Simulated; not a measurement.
Reactions of `CC(C)(Cl)Cl`.

Isolated molecules relaxed with PBE0-D4/def2-TZVP; ΔE leaves out vibrations. CCSD(T)/CBS is the MP2 limit (def2-TZVPP, def2-QZVPP) plus CCSD(T) − MP2 in def2-TZVPP, frozen cores. This one scheme is used for every species. Functionals use def2-TZVPP. Each species was taken in one conformer, which may not be the lowest.

```tsv
reaction	CCSD/CBS(def2) (kcal/mol)	MP2/CBS(def2) (kcal/mol)	ωB97X-V (kcal/mol)	PBE-D4 (kcal/mol)	CCSD(T)/CBS(def2) (kcal/mol)
`CC(C)(Cl)Cl` + CH₄ → `CC(C)(C)Cl` + HCl	-6.6	-5.3	-5.6	-3.9	-6.0
`CC(C)(Cl)Cl` + `OC(O)F` → `CC(O)(O)F` + `CC(Cl)Cl`	-3.7	-2.2	-4.2	-3.7	-3.3
`CC(C)(Cl)Cl` + HCl → `CC(Cl)(Cl)Cl` + CH₄	12.3	10.8	11.2	8.9	11.6
`CC(C)(Cl)Cl` → `Cl[C]Cl` + `CC`	80.0	87.8	81.1	75.5	79.7
```

Largest T1 diagnostic: 0.020, for `Cl[C]Cl`.

Wall-clock times of runs on species here: PBE0-D4/def2-TZVP vibrational analysis (9 runs), 1.5 s to 2.9 min each. They ran on 2 to 4 threads of various Arm Neoverse and Intel Xeon processors (where recorded). Some shared hosts; development build.
